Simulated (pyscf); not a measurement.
Elementary routes open to H₂N–SiH(Cl)–Cl + NH₃ in the gas phase (singlet surface):
A. H₂N–Si(NH₂)(Cl)–Cl + H₂ (H–Si, H–N broken; N–Si, H–H formed)
B. H₂N–SiH(NH₂)–Cl + HCl (Cl–Si, H–N broken; N–Si, Cl–H formed)

Structures and frequencies: ωB97X-D3(BJ)/def2-SVP in PySCF.

Q: Rank the routes by free-energy barrier at 298 K, lowest first, for ωB97M-D3(BJ)/def2-TZVP energies (ideal gas, 1 atm, RRHO with modes under 100 cm⁻¹ raised to 100, one conformer, R ln 2 for chiral ones without a mode under 150 cm⁻¹).

A: B (90.8 kJ/mol), A (171.1 kJ/mol)

Route B is the fastest of these, ahead of the next by 80.3 kJ/mol. The most stable products are those of A (ΔG = -60.1 kJ/mol), whose barrier is 80.3 kJ/mol higher: the kinetic and the thermodynamic product differ. At 1200 K B is still the fastest. B: On the reactant side the descent ends in an adduct with a N–Si contact (not fully relaxed), 12.5 kJ/mol over the separated species and 27.3 kJ/mol under the saddle at ωB97X-D3(BJ)/def2-TZVP. On the product side the descent ends in a complex, 33.0 kJ/mol under the separated species and 34.6 kJ/mol under the saddle at ωB97X-D3(BJ)/def2-TZVP. Only these routes are compared; each barrier is that of the saddle found, and lower ones may exist.
